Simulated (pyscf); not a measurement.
Routes from ZnH₂ (SMILES [ZnH2]) + HO–SiH₃ (SMILES O[SiH3])

Candidate steps break at most two bonds and form at most two. Each was searched with GFN2-xTB (tblite) first. Optimised with ωB97X-D3(BJ)/def2-SVP in PySCF. Energies: ωB97M-D3(BJ)/def2-TZVP, kJ/mol, from the separated reactants, singlet surface; ΔG‡ with ideal gas, 1 atm, RRHO with modes under 100 cm⁻¹ raised to 100, one conformer, R ln 2 for chiral ones without a mode under 150 cm⁻¹.

| products | type | ΔE‡ | ΔE | ΔG‡ 298 K | ΔG‡ 900 K | ν‡ (cm⁻¹) |
|---|---|---|---|---|---|---|
| ZnH₂ + HO–SiH₃ | four-centre exchange | 101.6 | 0.0 | 147.8 | 236.8 | 629i |
| HO–SiH₂–ZnH + H₂ | four-centre exchange | 174.2 | +12.5 | 208.0 | 280.6 | 230i |

Row 1: An identity exchange, in which one hydrogen on Zn and one on Si swap places. On the reactant side the descent ends in an adduct with a O–Zn contact (not fully relaxed), 36.0 kJ/mol under the separated species and 118.2 kJ/mol under the saddle at ωB97X-D3(BJ)/def2-TZVP. On the product side the descent ends in an adduct with a O–Zn contact, 35.9 kJ/mol under the separated species and 118.1 kJ/mol under the saddle at ωB97X-D3(BJ)/def2-TZVP. Row 2: On the reactant side the descent ends in an adduct with a O–Zn contact, 34.4 kJ/mol under the separated species and 205.1 kJ/mol under the saddle at ωB97X-D3(BJ)/def2-TZVP. 

Candidates for which no direct saddle was found, with how the search ended (this doesn't prove that none exists):
- HO–ZnH + SiH₄: saddle search did not converge

Plain bond fissions and candidates not yet searched are not listed, and one of them may be faster. Each barrier is that of the saddle found; lower ones may exist. Elements up to Kr have no core potential and no relativistic terms here.
